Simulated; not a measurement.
The gradient vanishes at this geometry of hydrogen peroxide (point group C2).

```xyz
4

O     -0.6589     0.2457     0.2241
O      0.6528     0.2616    -0.2243
H     -1.1010    -0.2672    -0.4337
H      1.1072    -0.2401     0.4338
```
Charge 0, spin multiplicity 1.

**Question.** A frequency calculation with Hartree-Fock/def2-TZVP, restricted as run follows. What does it show?

**Answer.** Minimum. Harmonic wavenumbers (cm⁻¹): 408, 1162, 1482, 1608, 4113, 4114.
